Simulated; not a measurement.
Geometry (Å), basis def2-TZVPD:
```xyz
7

C      0.00730     0.72967    -0.37550
O     -0.00621     0.00387     0.85400
C     -0.00189    -0.73304    -0.36894
H      0.93062     1.25872    -0.59032
H     -0.90609     1.27021    -0.60372
H     -0.92202    -1.26408    -0.59235
H      0.91469    -1.27557    -0.57895
```

Output of a run of the program:

```
Functional definition: PBE0
integrals: 0.04 GiB planned
736 factors; their error is unknown
mean field: 0.61 GiB planned
mean field evaluation 1: about -4164.6553 eV, gradient 3.9e1 eV
mean field evaluation 2: about -4164.6349 eV, gradient 4.0e1 eV
mean field evaluation 4: about -4171.1732 eV, gradient 3.6e0 eV
mean field evaluation 8: about -4171.2213 eV, gradient 2.1e-2 eV
mean field evaluation 16: about -4171.2081 eV, gradient 3.4e-5 eV
mean field -4171.20814641 eV, -153.2890720342 hartree, gradient 2.7e-5 eV, S^2 0.754588; 1 other end points of the search recorded, 0 dependent functions left out
reference -4171.20817184 eV, -153.2890729688 hartree; 12, 11 occupied and 138, 139 virtual orbitals, 736 factors
Total energy: -4171.20817184 eV, -153.2890729688 hartree
```

Write an input that produces this run.

This is not unique; one that fits is 
Input:
```yaml
crystal:
  periodic: [false, false, false]
  atoms:
    - {symbol: C, position_ang: [0.00730251, 0.72966621, -0.37549954]}
    - {symbol: O, position_ang: [-0.00620752, 0.00386987, 0.85399563]}
    - {symbol: C, position_ang: [-0.00189134, -0.73303962, -0.36893813]}
    - {symbol: H, position_ang: [0.93061888, 1.25872279, -0.59031757]}
    - {symbol: H, position_ang: [-0.90609301, 1.27020733, -0.60372030]}
    - {symbol: H, position_ang: [-0.92202229, -1.26408205, -0.59235198]}
    - {symbol: H, position_ang: [0.91468960, -1.27556659, -0.57894924]}
basis:
  gaussian:
    orbitals: def2-TZVPD
hamiltonian:
  xc: {name: PBE0}
total_charge: 1
magnetization: {spin_polarized: true, initial_magnetization: 1}
```
